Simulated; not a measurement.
Input file for the program: R-CCSD(T)/aug-cc-pVTZ on H2O (SMILES O) with ghost functions, monomers drawn apart or pushed together.

Input:
```yaml
crystal:
  periodic: [false, false, false]
  atoms:
    - {symbol: O, position_ang: [-0.11786299, 0.47640882, -0.54995789]}
    - {symbol: H, position_ang: [0.71182321, 0.02537940, -0.36267374]}
    - {symbol: H, position_ang: [-0.44368479, 0.75882887, 0.31090722]}
basis:
  gaussian:
    orbitals: aug-cc-pVTZ
    ghost_atoms:
      - {symbol: C, position_ang: [-0.01782701, -0.06643926, 2.61848388]}
      - {symbol: H, position_ang: [0.99029824, 0.24755685, 2.34956052]}
      - {symbol: H, position_ang: [-0.68138418, 0.79841659, 2.61872438]}
      - {symbol: H, position_ang: [-0.37851870, -0.80753920, 1.90638443]}
      - {symbol: H, position_ang: [-0.00341929, -0.50236450, 3.61604912]}
magnetization: {spin_polarized: false}
correlation: {method: ccsd_t, electrons: outside_noble_gas}
scf: {lower_state_search: off}
```

The head of its log:

```
WARN dft: RAYON_NUM_THREADS=1 ignored (pool sized by the plan → 1); use --threads N
Functional definition: HF
these checks for a lower state are left out or cut short: stability, starts, cluster_reference, orbital_swaps, neighbouring_geometries, increment
integrals: 1.25 GiB planned
1279 factors; integrals over basis functions are off by at most 9.9e-4 eV
mean field: 0.56 GiB planned
mean field evaluation 1: about -2067.8281 eV, gradient 3.4e1 eV
mean field evaluation 2: about -2067.8280 eV, gradient 3.4e1 eV
mean field evaluation 4: about -2069.6971 eV, gradient 1.4e0 eV
mean field evaluation 8: about -2069.7049 eV, gradient 4.5e-5 eV
mean field -2069.70492466 eV, -76.0602530847 hartree, gradient 2.1e-6 eV, S^2 0.000000; 0 other end points of the search recorded, 0 dependent functions left out
1 core orbitals not correlated
reference -2069.70492466 eV, -76.0602530847 hartree; 4, 4 occupied and 225, 225 virtual orbitals, 1279 factors
```

### Question
Predict the final total energy.

### Answer
-76.3426 hartree (reference determinant -76.0603, T1 diagnostic 0.010).
